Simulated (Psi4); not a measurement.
**BN2H5 (SMILES NBN): B2PLYP/6-311+G(d,p) (density fitting for correlation)**

What is the vertical electron affinity of BN2H5 at B2PLYP/6-311+G** (density fitting for correlation)? 

Program for the calculation: Psi4 1.11.

3 further runs of the same task are left out: 3 set aside as unsound or not needed.

## Step 1: The system as given

BN2H5 has 8 atoms, charge 0, and is taken as a singlet. As SMILES, `NBN`. The shape is that of a PBE0-D4/def2-TZVP optimisation.

Bond lengths: N1–B2 1.409 Å, B2–N3 1.409 Å, N1–H4 1.005 Å, N1–H5 1.002 Å, B2–H6 1.200 Å, N3–H7 1.003 Å, N3–H8 1.005 Å. Angles: N1–B2–N3 122.9°, N1–B2–H6 118.5°, N3–B2–H6 118.5°, B2–N1–H4 124.5°, B2–N1–H5 121.9°, B2–N3–H7 121.9°, B2–N3–H8 124.5°, H4–N1–H5 113.6°, H7–N3–H8 113.6°.

## Step 2: A single-point energy at B2PLYP/6-311+G(d,p) (density fitting for correlation)

The input, job.dat:

```
memory 1.6 GB

molecule {
  0 1
  N     -1.83492407     0.97604354    -1.09811985
  B      0.36698481     0.73056812     0.37889009
  N      1.60286570    -1.59719652     0.75853607
  H     -2.69626123    -0.46203804    -1.99063750
  H     -2.69078103     2.64731733    -1.34869754
  H      1.22775506     2.58627917     1.35682336
  H      3.16850379    -1.73817009     1.81583783
  H      1.02990074    -3.25089585     0.02192082
  units bohr
  symmetry c1
}

set basis 6-311+G**
set puream true
set e_convergence 1e-09
set d_convergence 1e-08
set scf_type pk
set dft_radial_points 99
set dft_spherical_points 590
set num_frozen_docc 3

E = energy('b2plyp')
print_variables()
```

The run is started by

```
$ psi4 job.dat job.out -n 1
```

job.out:

```text
[...]
  Running in c1 symmetry.
[...]
  Nuclear repulsion =   68.852594849825280
[...]
  Multiplicity = 1
[...]
  Nalpha       = 12
  Nbeta        = 12
[...]
    Number of basis functions: 96
[...]
   @RKS iter   1:  -136.86063598748112   -4.90436e-01   9.35342e-03 ADIIS/DIIS
[...]
   @RKS iter  11:  -137.20067468323501   -1.84741e-12   1.43451e-09 DIIS
[...]
    Orbital Energies [Eh]
    ---------------------
    Doubly Occupied:
       1A    -14.808656     2A    -14.808644     3A     -7.086031
       4A     -0.989132     5A     -0.955812     6A     -0.604245
       7A     -0.585592     8A     -0.558230     9A     -0.495710
      10A     -0.397389    11A     -0.375061    12A     -0.300008
[...]
  @RKS Final Energy:  -137.20067468323501
   => Energetics <=
    Nuclear Repulsion Energy =             68.8525948498252802
    One-Electron Energy =                -321.3413939924784017
    Two-Electron Energy =                 124.7900896441907435
    DFT Exchange-Correlation Energy =      -9.5019651847726259
    Empirical Dispersion Energy =           0.0000000000000000
    VV10 Nonlocal Energy =                  0.0000000000000000
    Total Energy =                       -137.2006746832350075
[...]
 Multipole Moments:
 ------------------------------------------------------------------------------------
     Multipole            Electronic (a.u.)      Nuclear  (a.u.)        Total (a.u.)
 ------------------------------------------------------------------------------------
 L = 1.  Multiply by 2.5417464519 to convert [e a0] to [Debye]
 Dipole X            :          0.0115119           -0.2026103           -0.1910984
 Dipole Y            :          0.0245629           -0.4364850           -0.4119221
 Dipole Z            :          0.0129089           -0.2298172           -0.2169083
 Magnitude           :                                                    0.5032371
[...]
```

Wall time 14 s (1 thread of Intel Xeon 6975P-C (Granite Rapids), shared host); peak memory 0.77 GiB.

## Step 3: The doublet anion

The input, run.py:

```python
import psi4

psi4.set_memory('1600 MB')
psi4.set_num_threads(1)
psi4.core.set_output_file('output.dat', False)

m = psi4.geometry("""
-1 2
N
B 1 1.409065
N 2 1.409045 1 122.9219
H 1 1.004959 2 124.46727 3 0.0012
H 1 1.002429 4 113.64084 2 -179.99443
H 2 1.199838 3 118.5412 1 179.99827
H 3 1.002506 2 121.88451 6 0.0042
H 3 1.004826 7 113.64488 2 -179.99058
symmetry c1
""")

options = {'reference': 'uks', 'puream': True, 'e_convergence': 1e-09, 'd_convergence': 1e-08, 'scf_type': 'pk', 'dft_radial_points': 99, 'dft_spherical_points': 590, 'num_frozen_docc': 3, 'maxiter': 100}
psi4.set_options(options)

E, wfn = psi4.energy('b2plyp/6-311+G**', molecule=m, return_wfn=True)
print('E =', round(E, 9))
```

The run is started by

```
$ python run.py
```

output.dat:

```text
[...]
  Running in c1 symmetry.
[...]
  Nuclear repulsion =   68.852588053507361
[...]
  Multiplicity = 2
[...]
  Nalpha       = 13
  Nbeta        = 12
[...]
    Number of basis functions: 96
[...]
   @UKS iter   1:  -136.46461027701457   -9.44108e-02   1.13572e-02 DIIS/ADIIS
[...]
   @UKS iter  15:  -137.15596744083919   -1.42961e-11   7.05429e-09 DIIS
[...]
   @S^2 Observed:                7.501584021E-01
[...]
    Orbital Energies [Eh]
    ---------------------
    Alpha Occupied:
       1A    -14.656922     2A    -14.656910     3A     -6.940598
       4A     -0.838487     5A     -0.805687     6A     -0.455716
       7A     -0.434910     8A     -0.406084     9A     -0.346492
      10A     -0.257882    11A     -0.224320    12A     -0.148045
      13A      0.069885
    Alpha Virtual:
      14A      0.134275    15A      0.149090    16A      0.154715
      17A      0.237787    18A      0.246312    19A      0.263656
      20A      0.280419    21A      0.288414    22A      0.301789
      23A      0.309809    24A      0.332169    25A      0.344270
[...]
  @UKS Final Energy:  -137.15596744083919
   => Energetics <=
    Nuclear Repulsion Energy =             68.8525880535073611
    One-Electron Energy =                -324.8906437795656075
    Two-Electron Energy =                 128.4285204450735876
    DFT Exchange-Correlation Energy =      -9.5464321598545236
    Empirical Dispersion Energy =           0.0000000000000000
    VV10 Nonlocal Energy =                  0.0000000000000000
    Total Energy =                       -137.1559674408391913
[...]
 Multipole Moments:
 ------------------------------------------------------------------------------------
     Multipole            Electronic (a.u.)      Nuclear  (a.u.)        Total (a.u.)
 ------------------------------------------------------------------------------------
 L = 1.  Multiply by 2.5417464519 to convert [e a0] to [Debye]
 Dipole X            :          0.0003859           -0.0002338            0.0001521
 Dipole Y            :          1.9251355           -0.4684780            1.4566575
 Dipole Z            :          1.0466621           -0.2547841            0.7918781
 Magnitude           :                                                    1.6579873
[...]
```

On the terminal:

```text
E = -137.311185167
```

Run time: 25 s. Hardware: 1 thread of Intel Xeon 6975P-C (Granite Rapids), shared host; peak memory 0.76 GiB.

## Step 4: What came out

Level: B2PLYP/6-311+G** (density fitting for correlation), 3 core orbitals frozen.

| quantity | value |
| --- | --- |
| singlet BN2H5: total energy | -137.35208 Eh |
| singlet BN2H5: HOMO energy (SCF part's orbitals) | -8.16 eV |
| singlet BN2H5: LUMO energy (SCF part's orbitals) | 0.63 eV |
| singlet BN2H5: HOMO–LUMO gap (SCF part's orbitals) | 8.79 eV |
| doublet anion: total energy | -137.31119 Eh |
| doublet anion: HOMO energy (SCF part's orbitals) (highest over α and β) | 1.90 eV |
| doublet anion: LUMO energy (SCF part's orbitals) (lowest over α and β) | 3.65 eV |
| doublet anion: ⟨S²⟩ | 0.750 |
| vertical electron affinity (to the doublet anion) | -1.113 eV |

In words: The anion lies 1.11 eV (107 kJ/mol) above the neutral: the electron isn't bound at this level, and such a value depends on the basis. The HOMO (doublet anion) lies at positive energy, 1.90 eV; only total energies tell whether the electron is bound.
